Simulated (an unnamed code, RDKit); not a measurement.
System: C4H8, net charge 0, singlet state. SMILES: C1CCC1

Atoms: C1, C2, C3, C4, H5, H6, H7, H8, H9, H10, H11, H12. Bonds: C1-C3, C1-C4, C1-H5, C1-H6, C2-C3, C2-C4, C2-H7, C2-H8, C3-H9, C3-H10, C4-H11, C4-H12.

Optimised bond lengths (Å) and angles (degrees) at several levels: MMFF94 with RDKit; UFF with RDKit; B3LYP-D3(BJ)/def2-TZVP with the unnamed code.

```json
[
 {"coordinate": "C1-C3", "MMFF94": "1.543", "UFF": "1.521", "B3LYP-D3(BJ)/def2-TZVP": "[?]"},
 {"coordinate": "C1-H5", "MMFF94": "1.093", "UFF": "1.112", "B3LYP-D3(BJ)/def2-TZVP": "[?]"},
 {"coordinate": "C1-H6", "MMFF94": "1.096", "UFF": "1.112", "B3LYP-D3(BJ)/def2-TZVP": "[?]"},
 {"coordinate": "C3-C1-C4", "MMFF94": "87.2", "UFF": "90.0", "B3LYP-D3(BJ)/def2-TZVP": "[?]"},
 {"coordinate": "C3-C1-H5", "MMFF94": "115.9", "UFF": "112.6", "B3LYP-D3(BJ)/def2-TZVP": "[?]"}
]
```

Question: What belongs in the gaps?

Answer: 
- C1-C3, B3LYP-D3(BJ)/def2-TZVP: 1.549
- C1-H5, B3LYP-D3(BJ)/def2-TZVP: 1.090
- C1-H6, B3LYP-D3(BJ)/def2-TZVP: 1.091
- C3-C1-C4, B3LYP-D3(BJ)/def2-TZVP: 88.5
- C3-C1-H5, B3LYP-D3(BJ)/def2-TZVP: 117.8
